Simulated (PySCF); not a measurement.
PySCF input:

```python
from pyscf import gto, scf, dft

mol = gto.M(
    atom='''
    C     1.54226198    0.72996162    0.05913173
    C     0.03147153    0.87647747    0.07696837
    S    -0.75215962   -0.79176236   -0.15332890
    H    -2.03095721   -0.51767938    0.19283843
    H    -0.35906008    1.29008580    1.00363141
    H    -0.34842124    1.44480575   -0.77233556
    H     1.97076533    1.73043328    0.13310748
    H     1.90704565    0.14971257    0.90670344
    H     1.90018607    0.28177778   -0.86753168
    H    -0.44740576   -1.34957244    1.04024839
    ''',
    basis='def2-tzvpd',
    charge=1,
    spin=0,
    verbose=4,
)

mf = dft.RKS(mol, xc='m062x').density_fit(auxbasis='def2-universal-jkfit')
mf.grids.level = 4
mf.conv_tol = 1e-9
mf.max_cycle = 100
mf.max_memory = 1500
mf.kernel()
if not mf.converged:
    mf = mf.newton()
    mf.kernel(mf.make_rdm1())
mf.analyze()
```

### Question
What final total energy does it print?

### Answer
-478.29888 Eh (M06-2X/def2-TZVPD).

It need not be the lowest isomer of its formula.
